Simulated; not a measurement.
## Si in the β-tin structure (I4₁/amd; model structure, like a known high-pressure phase): equilibrium volume per atom at zero pressure by level of theory

No measured value is used here.

```
level (code)         value (Å³/atom)
-------------------  ---------------
LDA                   14.82
PBE                   15.37
PBE-D3(BJ)            14.77
rVV10                 15.74
r²SCAN                15.28
```

The program's density-functional and Hartree–Fock values are scalar-relativistic unless marked +SOC, with PAW data made under PBE.

A model structure was made by putting elements into a prototype or built by hand; it is no filed structure, need not be a known phase, and can be a saddle point held by its symmetry.

The program is an electronic-structure code.
